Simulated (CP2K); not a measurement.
**U-revPBE-D3(BJ)/TZV2P-MOLOPT-PBE-GTH (core potential) run of PO (Phosphorus monoxide)**

Aim: the vertical ionisation energy of PO (Phosphorus monoxide) at U-revPBE-D3(BJ)/TZV2P-MOLOPT-PBE-GTH (core potential), from 2 runs. 

Program for the calculation: CP2K 2026.2.

3 further runs of the same task are left out: 1 that didn't finish, 2 set aside as unsound or not needed.

**1. The system as given**

PO: 2 atoms, total charge 0, spin state doublet. As SMILES, `O=[P]`. Geometry: relaxed at PBE0-D4/def2-TZVP.

Bond lengths: O1–P2 1.474 Å.

**2. A single-point energy at U-revPBE-D3(BJ)/TZV2P-MOLOPT-PBE-GTH (core potential)**

job.inp reads:

```
&GLOBAL
  PROJECT_NAME job
  RUN_TYPE ENERGY
  PRINT_LEVEL MEDIUM
&END GLOBAL

&FORCE_EVAL
  METHOD QUICKSTEP
  &DFT
    BASIS_SET_FILE_NAME BASIS_MOLOPT_UZH
    POTENTIAL_FILE_NAME POTENTIAL_UZH
    MULTIPLICITY 2
    UKS T
    # Quickstep
    &QS
      METHOD GPW
      EPS_DEFAULT 1.0E-10
    &END QS
    &MGRID
      CUTOFF 400
      REL_CUTOFF 50
      NGRIDS 4
    &END MGRID
    &POISSON
      PERIODIC NONE
      POISSON_SOLVER MULTIPOLE
    &END POISSON
    &SCF
      SCF_GUESS ATOMIC
      EPS_SCF 1.0E-06
      MAX_SCF 40
      &OT
        MINIMIZER CG
        PRECONDITIONER FULL_ALL
      &END OT
      &OUTER_SCF
        EPS_SCF 1.0E-06
        MAX_SCF 5
      &END OUTER_SCF
    &END SCF
    &XC
      &XC_FUNCTIONAL
        &PBE
          PARAMETRIZATION REVPBE
        &END PBE
      &END XC_FUNCTIONAL
      &VDW_POTENTIAL
        POTENTIAL_TYPE PAIR_POTENTIAL
        &PAIR_POTENTIAL
          TYPE DFTD3(BJ)
          PARAMETER_FILE_NAME dftd3.dat
          REFERENCE_FUNCTIONAL revPBE
          R_CUTOFF 15
        &END PAIR_POTENTIAL
      &END VDW_POTENTIAL
    &END XC
    # extra output
    &PRINT
      &MOMENTS
        PERIODIC F
        REFERENCE COM
        MAX_MOMENT 1
      &END MOMENTS
      &MO_CUBES
        NLUMO 5
        NHOMO -1
        WRITE_CUBE F
      &END MO_CUBES
      &HIRSHFELD OFF
      &END HIRSHFELD
    &END PRINT
  &END DFT
  &SUBSYS
    &CELL
      ABC 7 7 8.5
      PERIODIC NONE
    &END CELL
    &COORD
      O      0.000000     0.000000    -0.009450
      P      0.000000     0.000000     1.464540
    &END COORD
    &TOPOLOGY
      &CENTER_COORDINATES
      &END CENTER_COORDINATES
    &END TOPOLOGY
    &KIND O
      BASIS_SET TZV2P-MOLOPT-PBE-GTH-q6
      POTENTIAL GTH-PBE-q6
    &END KIND
    &KIND P
      BASIS_SET TZV2P-MOLOPT-PBE-GTH-q5
      POTENTIAL GTH-PBE-q5
    &END KIND
  &END SUBSYS
&END FORCE_EVAL
```

On the command line:

```sh
$ OMP_NUM_THREADS=1 cp2k.psmp -i job.inp > job.out 2>&1
```

Log:

```text
CP2K| version string:                                       CP2K version 2026.2
[...]
 GLOBAL| Method name                                                        CP2K
[...]
 GLOBAL| Run type                                                         ENERGY
[...]
 DFT| Spin unrestricted (spin-polarized) Kohn-Sham calculation               UKS
 DFT| Multiplicity                                                             2
[...]
 DFT| Charge                                                                   0
[...]
 FUNCTIONAL| PBE:
[...]
 QS| Method:                                                                 GPW
[...]
 QS| Density cutoff [a.u.]:                                                200.0
[...]
 QS| Relative density cutoff [a.u.]:                                        25.0
[...]
                             - Atoms:                                          2
[...]
                             - Spherical basis functions:                     58
[...]
 Number of electrons:                                                          6
[...]
     1 OT CG       0.15E+00    0.9     0.12854561       -21.4850260281 -2.15E+01
[...]
     5 OT CG       0.36E+00    0.9     0.00000050       -22.5908247287 -2.84E-10
  *** SCF run converged in     5 steps ***
[...]
  Overlap energy of the core charge distribution:               0.00000019402135
  Self energy of the core charge distribution:                -57.93769655528473
  Core Hamiltonian energy:                                     15.32749576735412
  Hartree energy:                                              25.14670215767189
  Exchange-correlation energy:                                 -5.12568771847378
  Dispersion energy:                                           -0.00163857402767
  Total energy:                                               -22.59082472873882
[...]
                     Mulliken Population Analysis
 #  Atom  Element  Kind  Atomic population (alpha,beta) Net charge  Spin moment
       1     O        1         3.249828     3.070952    -0.320781     0.178876
       2     P        2         2.750172     1.929048     0.320781     0.821124
 # Total charge and spin        6.000000     5.000000    -0.000000     1.000000
[...]
  Dipole moment [Debye]
    X=  0.4631888E-05 Y=  0.8127899E-06 Z=  0.1853522E+01  Total=      1.8535218
[...]
 WARNING : did not converge in ot_eigensolver
 number of iterations          299  exceeded maximum
 current gradient / target gradient   4.9778677404365948E-005  /    1.0000000000000001E-005
[...]
 WARNING : did not converge in ot_eigensolver
 number of iterations          299  exceeded maximum
 current gradient / target gradient   9.9895157143202744E-004  /    1.0000000000000001E-005
[...]
 HOMO - LUMO gap [eV] :    4.876391
 ENERGY| Total FORCE_EVAL ( QS ) energy [hartree]            -22.590824728738816
[...]
```

Wall time 2.1 min (1 thread of Arm Neoverse V1, shared host); peak memory 0.55 GiB.

**3. The singlet cation**

run.inp reads:

```
&GLOBAL
   PROJECT run
   RUN_TYPE ENERGY
   PRINT_LEVEL MEDIUM
&END GLOBAL

&FORCE_EVAL
   METHOD QS
   &DFT
      BASIS_SET_FILE_NAME BASIS_MOLOPT_UZH
      POTENTIAL_FILE_NAME POTENTIAL_UZH
      CHARGE 1
      MULTIPLICITY 1
      &QS
         METHOD GPW
         EPS_DEFAULT 1.0E-10
      &END QS
      &MGRID
         CUTOFF 400
         REL_CUTOFF 50
         NGRIDS 4
      &END MGRID
      &POISSON
         PERIODIC NONE
         POISSON_SOLVER MULTIPOLE
      &END POISSON
      &SCF
         SCF_GUESS ATOMIC
         EPS_SCF 1.0E-06
         MAX_SCF 30
         &OT ON
            MINIMIZER DIIS
            PRECONDITIONER FULL_SINGLE_INVERSE
         &END OT
         &OUTER_SCF
            EPS_SCF 1.0E-06
            MAX_SCF 10
         &END OUTER_SCF
      &END SCF
      &XC
         &XC_FUNCTIONAL
            &PBE
               PARAMETRIZATION REVPBE
            &END PBE
         &END XC_FUNCTIONAL
         &VDW_POTENTIAL
            POTENTIAL_TYPE PAIR_POTENTIAL
            &PAIR_POTENTIAL
               TYPE DFTD3(BJ)
               PARAMETER_FILE_NAME dftd3.dat
               REFERENCE_FUNCTIONAL revPBE
               R_CUTOFF 15
            &END PAIR_POTENTIAL
         &END VDW_POTENTIAL
      &END XC
      &PRINT
         &MOMENTS
            PERIODIC F
            REFERENCE COM
            MAX_MOMENT 1
         &END MOMENTS
         &MO_CUBES
            NLUMO 1
            NHOMO -1
            WRITE_CUBE F
         &END MO_CUBES
         &HIRSHFELD OFF
         &END HIRSHFELD
      &END PRINT
   &END DFT
   &SUBSYS
      &CELL
         ABC [angstrom] 7 7 8.5
         PERIODIC NONE
      &END CELL
      &COORD
         O      0.000000     0.000000    -0.009450
         P      0.000000     0.000000     1.464540
      &END COORD
      &TOPOLOGY
         &CENTER_COORDINATES
         &END CENTER_COORDINATES
      &END TOPOLOGY
      &KIND O
         BASIS_SET TZV2P-MOLOPT-PBE-GTH-q6
         POTENTIAL GTH-PBE-q6
      &END KIND
      &KIND P
         BASIS_SET TZV2P-MOLOPT-PBE-GTH-q5
         POTENTIAL GTH-PBE-q5
      &END KIND
   &END SUBSYS
&END FORCE_EVAL
```

On the command line:

```sh
$ OMP_NUM_THREADS=1 cp2k.psmp -i run.inp > run.out 2>&1
```

Log:

```text
CP2K| version string:                                       CP2K version 2026.2
[...]
 GLOBAL| Method name                                                        CP2K
[...]
 GLOBAL| Run type                                                         ENERGY
[...]
 DFT| Spin restricted Kohn-Sham (RKS) calculation                            RKS
 DFT| Multiplicity                                                             1
[...]
 DFT| Charge                                                                   1
[...]
 FUNCTIONAL| PBE:
[...]
 QS| Method:                                                                 GPW
[...]
 QS| Density cutoff [a.u.]:                                                200.0
[...]
 QS| Relative density cutoff [a.u.]:                                        25.0
[...]
                             - Atoms:                                          2
[...]
                             - Spherical basis functions:                     58
[...]
 Number of electrons:                                                         10
[...]
     1 OT DIIS     0.80E-01    0.5     0.24325078       -20.8175921974 -2.08E+01
[...]
     7 OT DIIS     0.80E-01    0.6     0.00000050       -22.2794428330 -1.15E-10
  *** SCF run converged in     7 steps ***
[...]
  Overlap energy of the core charge distribution:               0.00000019402135
  Self energy of the core charge distribution:                -57.93769655528473
  Core Hamiltonian energy:                                     14.80692077284220
  Hartree energy:                                              25.64174314618500
  Exchange-correlation energy:                                 -4.78877181677844
  Dispersion energy:                                           -0.00163857402767
  Total energy:                                               -22.27944283304229
[...]
                     Mulliken Population Analysis
 #  Atom  Element  Kind  Atomic population                           Net charge
       1     O        1          6.068506                             -0.068506
       2     P        2          3.931494                              1.068506
 # Total charge                             10.000000                  1.000000
[...]
  Dipole moment [Debye]
    X= -0.1162316E-05 Y= -0.9509394E-07 Z=  0.3270675E+01  Total=      3.2706753
[...]
 HOMO - LUMO gap [eV] :    5.374553
 ENERGY| Total FORCE_EVAL ( QS ) energy [hartree]            -22.279442833042285
[...]
```

It took 22 s on 1 thread of Arm Neoverse V1, shared host; peak memory 0.45 GiB.

**4. What came out**

At U-revPBE-D3(BJ)/TZV2P-MOLOPT-PBE-GTH (core potential):

| quantity | value |
| --- | --- |
| doublet PO: total energy | -22.59082 Eh |
| doublet PO: dipole moment | 1.85 D |
| doublet PO: HOMO energy (highest over α and β) | -4.48 eV |
| doublet PO: LUMO energy (lowest over α and β) | -4.20 eV |
| doublet PO: dispersion energy | -4.30 kJ/mol |
| doublet PO: ⟨S²⟩ | 0.754 |
| singlet cation: total energy | -22.27944 Eh |
| singlet cation: HOMO energy | -17.85 eV |
| singlet cation: LUMO energy | -12.47 eV |
| singlet cation: HOMO–LUMO gap | 5.37 eV |
| singlet cation: dispersion energy | -4.30 kJ/mol |
| vertical ionisation energy (to the singlet cation) | 8.473 eV |

**Reading.** Removing an electron at fixed nuclei costs 8.47 eV (195 kcal/mol). 
